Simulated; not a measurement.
Results of r²SCAN (PAW) for 1T (CdI2-type) VSe2.

Run with plane-wave cutoff 560 eV, 18×18×10 k mesh (along the axes of the cell as run), Fermi–Dirac smearing 0.05 eV, spin-polarised with parallel moments, scalar-relativistic PAW data made under PBE.

Cell (measured lattice):

```xyz
3
Lattice="3.3580 0.0000 0.0000 -1.6790 2.9081 0.0000 0.0000 0.0000 6.1070" Properties=species:S:1:pos:R:3 pbc="T T T"
V      0.0000     0.0000     0.0000
Se     0.0000     1.9387     1.5415
Se     1.6790     0.9694     4.5655
```
Starting moments (μB, in the order of the record's atoms V Se Se): 2.0 0.0 0.0.

Problem. Give the computed magnetic moment (largest site, within a sphere).

Solution. 
- magnetic moment (largest site, within a sphere) = 1.20 μB

The run finds no gap.

Note: the magnetic order was assumed, not searched for or taken from measurement; cell and atoms aren't relaxed at this level (largest force 0.05 eV/Å, pressure 3.4 GPa).

Moments are spin moments.

The computed numbers hold no vibrational or temperature effects.

It cost very roughly 6 core-minutes of CPU time.

The program is a code for electronic structure.
